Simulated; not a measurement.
The input, for the program:

```yaml
crystal:
  periodic: [false, false, false]
  atoms:
    - {symbol: Si, position_ang: [0.000000, 0.000000, 0.000000]}
    - {symbol: Si, position_ang: [0.000000, 0.000000, 5.072000]}
basis:
  gaussian: {orbitals: def2-mTZVP}
total_charge: 1
magnetization: {spin_polarized: false, initial_magnetization: 3}
correlation: {method: mp2, electrons: all}
output: {forces: true}
```

```sh
$ dft run in.yaml --threads 1 --pin off --events-out ev --progress --plain --max-ram 2393MiB
```

Roughly how long does this take on 1 thread of Arm Neoverse V2, shared host, and how much host memory?

5.5 s wall and 0.17 GiB.

```
364 factors; integrals over basis functions are off by at most 6.0e-4 eV
mean field evaluation 1: about -15709.6393 eV, gradient 2.3e0 eV
mean field evaluation 2: about -15709.6396 eV, gradient 2.3e0 eV
mean field evaluation 4: about -15709.6797 eV, gradient 1.1e-1 eV
mean field evaluation 8: about -15709.6799 eV, gradient 4.8e-3 eV
mean field evaluation 16: about -15711.5549 eV, gradient 3.8e0 eV
mean field evaluation 32: about -15709.6795 eV, gradient 5.2e-2 eV
mean field evaluation 64: about -15711.5723 eV, gradient 6.7e0 eV
mean field evaluation 96: about -15712.3544 eV, gradient 1.3e-1 eV
mean field evaluation 128: about -15712.2024 eV, gradient 1.9e0 eV
mean field evaluation 160: about -15712.0249 eV, gradient 5.1e-1 eV
mean field evaluation 192: about -15712.3695 eV, gradient 6.6e-3 eV
mean field evaluation 224: about -15712.3691 eV, gradient 1.0e-2 eV
mean field evaluation 256: about -15710.1338 eV, gradient 2.9e0 eV
mean field evaluation 288: about -15712.3691 eV, gradient 1.3e-1 eV
mean field evaluation 320: about -15712.3635 eV, gradient 7.1e-3 eV
mean field evaluation 352: about -15712.0475 eV, gradient 2.5e-1 eV
mean field evaluation 384: about -15712.0470 eV, gradient 9.6e-3 eV
mean field evaluation 416: about -15712.3694 eV, gradient 8.6e-3 eV
mean field -15712.36949573 eV, -577.4189287414 hartree, gradient 2.0e-9 eV, S^2 3.750000; 30 other end points of the search recorded, 0 dependent functions left out
mean field evaluation 448: about -15712.4773 eV, gradient 1.2e0 eV
mean field evaluation 480: about -15712.2160 eV, gradient 2.0e0 eV
mean field evaluation 512: about -15712.4988 eV, gradient 3.1e-1 eV
mean field evaluation 544: about -15711.8344 eV, gradient 2.1e-1 eV
mean field evaluation 576: about -15712.4941 eV, gradient 2.1e-1 eV
mean field evaluation 608: about -15712.1830 eV, gradient 4.6e-1 eV
reference -15712.36949573 eV, -577.4189287414 hartree; 15, 12 occupied and 29, 32 virtual orbitals, 364 factors
second order -4.03062075 eV of doubles, -0.08539312 eV of singles
the calculation of the forces begins
Total energy: -15716.48550960 eV, -577.5701894611 hartree
Atom 0 at     0.000000     0.000000     0.000000 Å, force     0.000000    -0.000000     0.453104 eV/Å
Atom 1 at     0.000000     0.000000     5.072000 Å, force    -0.000000    -0.000000    -0.453104 eV/Å
Dipole moment:     0.000000     0.000000    -0.206226 e Å
```

Forces (eV/Å):
```
Si   0.000  0.000  0.453
Si   0.000  0.000 -0.453
```
